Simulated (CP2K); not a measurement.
# GFN2-xTB run of BP2H3 (SMILES B1PP1)

What is the energy difference between two shapes of BP2H3 at GFN2-xTB? 

The calculation is run with CP2K 2026.2.

1 further run of the same task is left out (set aside as unsound or not needed).

### Step 1. The system as given

The species is BP2H3 (6 atoms), meant as a singlet with charge 0. SMILES: `B1PP1`. Geometry: relaxed at GFN2-xTB.

Bond lengths: B1–P2 1.869 Å, B1–P3 1.869 Å, P2–P3 2.185 Å, B1–H4 1.156 Å, P2–H5 1.397 Å, P3–H6 1.397 Å. Angles: B1–P2–P3 54.2°, P2–B1–P3 71.5°, B1–P3–P2 54.2°, B1–P2–H5 94.8°, P3–P2–H5 94.1°, P2–B1–H4 144.2°, P3–B1–H4 144.2°, B1–P3–H6 94.9°, P2–P3–H6 93.9°.

### Step 2. Energy and forces at GFN2-xTB

molecule.xyz

```xyz
6

B     -0.677210    -0.352910    -0.357300
P      0.664960     0.927590    -0.585100
P      0.414420    -0.363280     1.159810
H     -1.601810    -0.840690    -0.851210
H      1.547970     0.057160    -1.228500
H     -0.348330     0.572130     1.862300
```

qs.inp

```
&GLOBAL
    PROJECT_NAME qs
    RUN_TYPE ENERGY_FORCE
    PRINT_LEVEL MEDIUM
&END GLOBAL

&FORCE_EVAL
    METHOD Quickstep
    &DFT
        CHARGE 0
        MULTIPLICITY 1
        ! Quickstep
        &QS
            METHOD XTB
            EPS_DEFAULT 1.0E-10
            &XTB
                GFN_TYPE TBLITE
                &TBLITE
                    METHOD GFN2
                &END TBLITE
                CHECK_ATOMIC_CHARGES F
            &END XTB
        &END QS
        &POISSON
            PERIODIC NONE
            POISSON_SOLVER ANALYTIC
        &END POISSON
        &SCF
            SCF_GUESS ATOMIC
            EPS_SCF 1.0E-06
            MAX_SCF 150
            ADDED_MOS 8
            &DIAGONALIZATION
                ALGORITHM STANDARD
            &END DIAGONALIZATION
            &MIXING
                METHOD DIRECT_P_MIXING
                ALPHA 0.4
            &END MIXING
        &END SCF
        ! extra output
        &PRINT
            &MOMENTS
                PERIODIC F
                REFERENCE COM
                MAX_MOMENT 1
            &END MOMENTS
            &MO ON
                ENERGIES T
                OCCUPATION_NUMBERS T
                NDIGITS 6
                &EACH
                    QS_SCF 0
                &END EACH
                ADD_LAST NUMERIC
            &END MO
            &HIRSHFELD OFF
            &END HIRSHFELD
        &END PRINT
    &END DFT
    ! structure
    &SUBSYS
        &CELL
            ABC [angstrom] 19.1 17.8 19.1
            PERIODIC NONE
        &END CELL
        &TOPOLOGY
            COORD_FILE_NAME molecule.xyz
            COORD_FILE_FORMAT XYZ
            &CENTER_COORDINATES
            &END CENTER_COORDINATES
        &END TOPOLOGY
    &END SUBSYS
    &PRINT
        &FORCES ON
        &END FORCES
    &END PRINT
&END FORCE_EVAL
```

Command:

```bash
$ OMP_NUM_THREADS=1 cp2k.psmp -i qs.inp > qs.out 2>&1
```

Standard output:

```text
CP2K| version string:                                       CP2K version 2026.2
[...]
 GLOBAL| Method name                                                        CP2K
[...]
 GLOBAL| Run type                                                   ENERGY_FORCE
[...]
                             - Atoms:                                          6
[...]
                             - Spherical basis functions:                     25
[...]
 Number of electrons:                                                         16
[...]
  *** SCF run converged in    17 steps ***
[...]
  Fermi energy:                                                -0.33029770781814
[...]
 TB_DIPOLE| Moment [Debye]         -0.92575412      -0.47965641      -0.48353458
 TB_DIPOLE| Derivative [a.u.]       0.00000000       0.00000000       0.00000000
[...]
 ENERGY| Total FORCE_EVAL ( QS ) energy [hartree]             -7.752984606793254
 FORCES| Atomic forces [hartree/bohr]
 FORCES|   Atom     x               y               z               |f|
 FORCES|      1  3.06998024E-05  5.47273961E-05  1.85320642E-05   6.54293753E-05
 FORCES|      2 -5.64550478E-06 -7.29498763E-05 -4.47887894E-05   8.57880634E-05
 FORCES|      3  4.15383493E-05 -2.93291480E-05 -2.88176301E-05   5.84473198E-05
 FORCES|      4 -1.60805076E-05 -1.15059559E-06  6.87413312E-06   1.75259893E-05
 FORCES|      5 -2.06606100E-05  4.05762827E-05  5.59317477E-05   7.21225064E-05
 FORCES|      6 -2.98515294E-05  8.12594109E-06 -7.73152556E-06   3.18892021E-05
 FORCES| Sum    -1.73472348E-17 -3.25294533E-17  7.15573434E-18
 FORCES| Total atomic force                                       3.75539135E-17
[...]
```

It took 0.22 s on 1 thread of Arm Neoverse V2, shared host.

### Step 3. The distorted shape, same level

molecule.xyz

```xyz
6

B     -0.745270    -0.393807    -0.384404
P      0.642476     0.955524    -0.553721
P      0.391350    -0.282664     1.325918
H     -1.538418    -0.889927    -0.809238
H      1.444463     0.161418    -1.315549
H     -0.233354     0.555508     1.982427
```

run.inp

```
&GLOBAL
 PROJECT_NAME run
 RUN_TYPE ENERGY_FORCE
 PRINT_LEVEL MEDIUM
&END

&FORCE_EVAL
 METHOD Quickstep
 &DFT
  CHARGE 0
  MULTIPLICITY 1
  &QS
   METHOD XTB
   EPS_DEFAULT 1.0E-10
   &XTB
    GFN_TYPE TBLITE
    &TBLITE
     METHOD GFN2
    &END
    CHECK_ATOMIC_CHARGES F
   &END
  &END
  &POISSON
   PERIODIC NONE
   POISSON_SOLVER ANALYTIC
  &END
  &SCF
   SCF_GUESS ATOMIC
   EPS_SCF 1.0E-06
   MAX_SCF 150
   ADDED_MOS 8
   &DIAGONALIZATION
    ALGORITHM STANDARD
   &END
   &MIXING
    METHOD DIRECT_P_MIXING
    ALPHA 0.4
   &END
  &END
  &PRINT
   &MOMENTS
    PERIODIC F
    REFERENCE COM
    MAX_MOMENT 1
   &END
   &MO ON
    ENERGIES T
    OCCUPATION_NUMBERS T
    NDIGITS 6
    &EACH
     QS_SCF 0
    &END
    ADD_LAST NUMERIC
   &END
   &HIRSHFELD OFF
   &END
  &END
 &END
 &SUBSYS
  &CELL
   ABC [angstrom] 19 17.8 19.3
   PERIODIC NONE
  &END
  &TOPOLOGY
   COORD_FILE_NAME molecule.xyz
   COORD_FILE_FORMAT XYZ
   &CENTER_COORDINATES
   &END
  &END
 &END
 &PRINT
  &FORCES ON
  &END
 &END
&END
```

Command:

```bash
$ OMP_NUM_THREADS=1 cp2k.psmp run.inp > run.out
```

Standard output:

```text
CP2K| version string:                                       CP2K version 2026.2
[...]
 GLOBAL| Method name                                                        CP2K
[...]
 GLOBAL| Run type                                                   ENERGY_FORCE
[...]
                             - Atoms:                                          6
[...]
                             - Spherical basis functions:                     25
[...]
 Number of electrons:                                                         16
[...]
  *** SCF run converged in    18 steps ***
[...]
  Fermi energy:                                                -0.33335838361551
[...]
 TB_DIPOLE| Moment [Debye]         -1.23373971      -0.40722495      -0.77594259
 TB_DIPOLE| Derivative [a.u.]       0.00000000       0.00000000       0.00000000
[...]
 ENERGY| Total FORCE_EVAL ( QS ) energy [hartree]             -7.716078019985759
 FORCES| Atomic forces [hartree/bohr]
 FORCES|   Atom     x               y               z               |f|
 FORCES|      1  1.10346970E-01  7.20857380E-02  7.26308819E-02   1.50492699E-01
 FORCES|      2 -3.20243396E-02 -1.00341389E-02  1.99877246E-02   3.90608679E-02
 FORCES|      3  4.20670938E-02 -7.49594942E-02 -9.54725611E-02   1.28466245E-01
 FORCES|      4 -7.73661966E-02 -5.03898698E-02 -4.23779685E-02   1.01590155E-01
 FORCES|      5  1.07915328E-02 -1.10221954E-02 -1.88942098E-03   1.55407813E-02
 FORCES|      6 -5.38150599E-02  7.43199604E-02  4.71213441E-02   1.03150076E-01
 FORCES| Sum     2.77555756E-17 -2.77555756E-17 -9.02056208E-17
 FORCES| Total atomic force                                       9.83757997E-17
[...]
```

Run time: 0.22 s. Hardware: 1 thread of Arm Neoverse V2, shared host.

### Step 4. Summary of results

At GFN2-xTB:

| quantity | value |
| --- | --- |
| first shape: total energy | -7.75298 Eh |
| first shape: dipole moment (from atomic charges alone) | 1.15 D |
| first shape: HOMO energy | -10.61 eV |
| first shape: LUMO energy | -8.09 eV |
| first shape: HOMO–LUMO gap | 2.52 eV |
| first shape: largest force on an atom | 0.004 eV/Å |
| distorted shape: total energy | -7.71608 Eh |
| distorted shape: dipole moment (from atomic charges alone) | 1.51 D |
| distorted shape: HOMO energy | -10.39 eV |
| distorted shape: LUMO energy | -8.18 eV |
| distorted shape: HOMO–LUMO gap | 2.22 eV |
| distorted shape: largest force on an atom | 7.739 eV/Å |
| energy change with the atoms displaced | 1.004 eV |

In words: With the atoms displaced the energy rises by 1.00 eV (23 kcal/mol). The dipole (first shape) comes from point charges on the atoms alone, without atomic dipoles, so it is partial. The dipole (distorted shape) comes from point charges on the atoms alone, without atomic dipoles, so it is partial.
